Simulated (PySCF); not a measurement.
Mapped SMILES: `[F:1][CH:2]([F:3])[O:4][CH:5]=[S:6]` (H(Xn): hydrogen on atom n).

Geometry: GFN2-xTB; GIAO absolute shieldings from PySCF 2.14.0 with density-fitted response routines, gas phase, non-relativistic, averaged over equivalent atoms.

At PBE0/6-31G (62 basis functions, 8.8 s wall time on 1 thread of an Arm Neoverse N1, shared host):
```csv
atoms,σ (ppm)
F1/F3,291.9
C5,-3.4
C2,86.8
O4,33.3
S6,67.1
H(C5),22.68
H(C2),24.64
```

**Question.** What do these become at PBE0/pcSseg-1?

**Answer.** 
| atoms | σ at PBE0/pcSseg-1 | change |
| --- | --- | --- |
| F1/F3 | 283.4 | -8.5 |
| C5 | -26.9 | -23.5 |
| C2 | 68.7 | -18.1 |
| O4 | 20.7 | -12.6 |
| S6 | -2.0 | -69.1 |
| H(C5) | 22.35 | -0.33 |
| H(C2) | 23.44 | -1.20 |

The largest change is at S6 (thione sulfur). Cost: 119 basis functions, 17 s wall time on 1 thread of an Arm Neoverse N1, shared host.
